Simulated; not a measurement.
# How the c axis length of Si in the β-tin structure (I4₁/amd, the type of a known high-pressure phase, here relaxed at zero pressure) moves with the method

No measured value is used here.

```
level (code)         value (Å)
-------------------  ---------
LDA             2.617
PBE             2.658
PBEsol          2.627
PBE-D3(BJ)      2.609
PBE-D4            ___
rVV10             ___
r²SCAN          2.680
```

Q: Fill in the missing entries.

A: 
- PBE-D4, value (Å): 2.612
- rVV10, value (Å): 2.716

The program's density-functional and Hartree–Fock values are scalar-relativistic unless marked +SOC, with PAW data made under PBE.

A model structure was made by putting elements into a prototype or built by hand; it is no filed structure, need not be a known phase, and can be a saddle point held by its symmetry.
